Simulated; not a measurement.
System: 1T (CdI2-type) VSe₂ (undistorted form, which takes a superstructure on cooling). Method: r²SCAN-D4 (PAW).

Rigid layers of the crystal as relaxed at this level are moved apart or together:

```tsv
run	k mesh	layer repeat (Å)	energy against free layers (meV/Å²)	gap on the mesh (eV)
1	12×12×6	5.8	-13.24	0.000
2	12×12×6	5.95	-17.23	0.000
3	12×12×6	6.1	-19.32	0.000
4	12×12×6	6.3	-20.07	0.000
5	12×12×6	6.6	-18.68	0.000
6	12×12×6	7.1	-14.11	0.000
7	12×12×4	8.1	-6.78	0.000
8	12×12×4	10.1	-1.78	0.000
```

The lowest energy of these points lies at a layer repeat of 6.30 Å.

The runs are not spin-polarised: a ferromagnetic state, which functionals of this kind tend to favour for this compound, was not tried. Spin–orbit coupling is not included.

The program is an electronic-structure code.
